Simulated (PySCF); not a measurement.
Ranking problems on computed properties.

Each SMILES stands for a single optimised conformer of the isolated species, non-relativistic unless stated; the electronic structure was computed with PySCF and density fitting.

Dipoles, sizes and rotational constants follow the conformer. The torsions of the flexible species, by atom-mapped SMILES:
- `[H]/[N:4]=[C:3](/[CH:2]=[CH2:1])[c:5]1[cH:6][cH:7][cH:8][cH:9][n:10]1`: C1–C2–C3–N4 0°, C2–C3–C5–C6 180°
- `[N:1]#[C:2][CH2:3][CH2:4][C:5]#[N:6]`: C2–C3–C4–C5 180°
- `[CH2:1]=[CH:2][SiH2:3][P:4]([SiH3:5])[SiH2:6][N:7]=[CH2:8]`: C1–C2–Si3–P4 130°, C2–Si3–P4–Si5 -70°, Si3–P4–Si6–N7 154°, P4–Si6–N7–C8 104°
- `[CH2:1]=[CH:2][CH2:3][P@H+:4]([CH:5]=[CH2:6])/[CH:7]=[CH:8]/[CH3:9]`: C1–C2–C3–P4 113°, C2–C3–P4–C5 -177°, C3–P4–C5–C6 117°, C3–P4–C7–C8 -123°
- `[CH3:1][C:2]1=[CH:3][SiH2:4][O:5][C@H:6]1[CH2:7][CH2:8][Cl:9]`: O5–C6–C7–C8 -55°, C6–C7–C8–Cl9 179°
- `[CH3:1][C:2]#[C:3][Si@@H:4]([Cl:5])[C@H:6]([CH3:7])[O:8][CH3:9]`: C3–Si4–C6–C7 -64°, Si4–C6–O8–C9 -167°
- `[CH3:1][C:2]#[C:3][P@@H+:4]1[C@@H:5]([CH3:6])[C@@H:7]1[CH2:8][CH3:9]`: C5–C7–C8–C9 -156°

The conformers of `CO[C@@H]1C=CCC[Si@@H]1Cl` aren't listed.

Question: Rank by HOMO energy, highest first (PBE0/pcSseg-1 at GFN2-xTB geometries).
A. `C=C[SiH2]P([SiH3])[SiH2]N=C`
B. `N#CCCC#N`
C. `[H]/N=C(/C=C)c1ccccn1`
D. `Cc1cccc2[nH]ncc12`
E. `C=CC[P@H+](C=C)/C=C/C`

Answer: D (-6.34 eV), A (-6.97 eV), C (-7.18 eV), B (-9.89 eV), E (-11.47 eV).

Question: Rank by dipole moment, highest first (PBE0/pcSseg-1 at GFN2-xTB geometries).
A. `CC1=C2C=NNC2=CC=C1`
B. `N#CCCC#N`
C. `C1(C)=C[SiH2]O[C@H]1CCCl`
D. `C=C[SiH2]P([SiH3])[SiH2]N=C`
E. `[C-]#[N+]S`
F. `C(/c1ncccc1)(C=C)=N/[H]`
G. `FP(F)F`
H. `C(C)#C[Si@@H](Cl)[C@@H](OC)C`

Answer: F (3.64 D), H (3.43 D), E (3.25 D), C (2.96 D), G (1.78 D), A (1.52 D), D (0.68 D), B (0.00 D).

Question: Rank by HOMO–LUMO gap, highest first (PBE0/pcSseg-1 at GFN2-xTB geometries).
A. `c1cnc(cc1)/C(=N\[H])C=C`
B. `FP(F)F`
C. `CO[C@@H]1C=CCC[Si@@H]1Cl`
D. `Cc1cccc2[nH]ncc12`

Answer: B (9.18 eV), C (7.14 eV), D (5.59 eV), A (5.25 eV).

Question: Rank by smallest rotational constant, lowest first (GFN2-xTB).
A. `CC#C[P@@H+]1[C@@H](C)[C@@H]1CC`
B. `[H]/N=C(/C=C)C1=CC=CC=N1`
C. `[C-]#[N+]S`
D. `CC#C[Si@@H](Cl)[C@H](C)OC`
E. `C#C[C@H]1C=CC=C[CH+]1`
F. `C=C[SiH2]P([SiH3])[SiH2]N=C`

Answer: F (0.444 GHz), D (0.508 GHz), A (0.630 GHz), B (0.712 GHz), E (1.243 GHz), C (6.279 GHz).

Timing: 12 timed runs behind this (inputs of 4 to 23 atoms) took 1.8 s to 2.2 min of wall time each (median 40 s), on one thread of various Arm Neoverse and Intel Xeon processors (where recorded). Some hosts were shared, so the times are rough.
